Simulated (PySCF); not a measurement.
Constitutional and geometric isomers with formula C4H6. All species are isolated molecules in the gas phase. One relaxed conformer stands for each flexible species; it need not be the lowest. Strings in code marks are SMILES.

The T1 excitation (TDA) from two functionals at the same geometries (B3LYP-D3(BJ)/def2-TZVP), both in PySCF: PBE-D3(BJ)/def2-TZVP and TPSSh-D3(BJ)/def2-TZVP. Excitations are Tamm–Dancoff values on a coarser integration grid. The basis has no diffuse functions, so Rydberg states are missing or too high.

| species | TPSSh-D3(BJ)/def2-TZVP (eV) |
|---|---|
| `C1[C@H]2C[C@@H]12` | 6.61 |
| `CC1C=C1` | 4.20 |
| `C1=CCC1` | 4.36 |
| `C=CC=C` (C–C–C–C torsion 180°) | 3.19 |
| `C#CCC` | 5.44 |
| `C=C=CC` | 4.61 |
| `C1(=C)CC1` | 4.38 |

### Question
What does PBE-D3(BJ)/def2-TZVP give for each?

### Answer

- `C1[C@H]2C[C@@H]12`: 6.44
- `CC1C=C1`: 4.20
- `C1=CCC1`: 4.43
- `C=CC=C` (C–C–C–C torsion 180°): 3.23
- `C#CCC`: 5.48
- `C=C=CC`: 4.65
- `C1(=C)CC1`: 4.43
Over these rows, drawn at random from the members with no instability flagged (it was tested for open shells, ions and some series alone), PBE minus TPSSh-D3(BJ): mean +0.01 eV, from -0.16 eV to +0.07 eV.
